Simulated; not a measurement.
Two isomers of C6H8: A = `CC=C=C=CC`, B = `C=C(C)C#CC`.

Program: an electronic-structure code. Geometries: PBE0-D4/def2-TZVP. ΔE: electronic, gas phase. CCSD(T)/CBS is the MP2 limit (def2-TZVPP, def2-QZVPP) plus CCSD(T) − MP2 in def2-TZVPP, frozen cores. Functionals use def2-TZVPP. B3LYP here is the variant with VWN-RPA as its local correlation; programs differ in this.

A:

```xyz
14

C     1.421    2.283    0.921
C     0.034    1.757    1.090
C    -0.414    0.645    0.554
C    -0.843   -0.426    0.036
C    -1.286   -1.539   -0.503
C    -0.474   -2.448   -1.365
H     1.404    3.280    0.468
H     1.917    2.386    1.892
H     2.021    1.626    0.292
H    -0.647    2.344    1.703
H    -2.318   -1.828   -0.312
H    -0.934   -2.557   -2.353
H     0.540   -2.071   -1.495
H    -0.421   -3.451   -0.929
```

B:

```xyz
14

C     1.650   -0.124   -1.523
C     0.535   -0.485   -0.882
C    -0.261   -1.699   -1.262
C     0.033    0.275    0.214
C    -0.431    0.884    1.145
C    -0.975    1.630    2.262
H     2.025   -0.709   -2.355
H     2.209    0.756   -1.230
H     0.195   -2.216   -2.107
H    -1.283   -1.418   -1.531
H    -0.331   -2.391   -0.420
H    -1.628    2.434    1.913
H    -1.562    0.982    2.918
H    -0.177    2.081    2.858
```

**Question.** Which is lower in electronic energy at CCSD(T)/CBS, and by how much? (An estimate is asked.)

**Answer.** The calculation gave: B, by 47.6 kJ/mol.

**Question.** Give E(B) − E(A) in kJ/mol with CCSD/def2-TZVPP, HF/def2-TZVPP, ωB97M-V, MP2/def2-TZVPP, r2SCAN-D4, B3LYP, CCSD(T)/def2-TZVPP. (Best estimate.)

**Answer.** Computed: CCSD/def2-TZVPP -51.9, HF/def2-TZVPP -60.0, ωB97M-V -45.1, MP2/def2-TZVPP -60.0, r2SCAN-D4 -24.6, B3LYP -28.0, CCSD(T)/def2-TZVPP -47.3. None reverses the order clearly.

Largest T1 diagnostic: 0.013.

From PBE to PBE0 (25 % exact exchange), in def2-TZVPP and without D4, E(B) − E(A) moves by −12.0 kJ/mol.

Wall-clock times of runs on species here (14 atoms): PBE0-D4/def2-TZVPP single point (2 runs), 3.8 to 11 s each on 2 to 4 threads, plus one NVIDIA H100 GPU for one of the runs; CCSD(T)/def2-TZVPP single point (2 runs), 16 s to 18 min each on 2 to 4 threads, plus one NVIDIA H100 GPU for one of the runs. They ran on AMD EPYC 7R13 or Arm Neoverse V1. The hosts and some GPUs were shared, and the program was a development build.
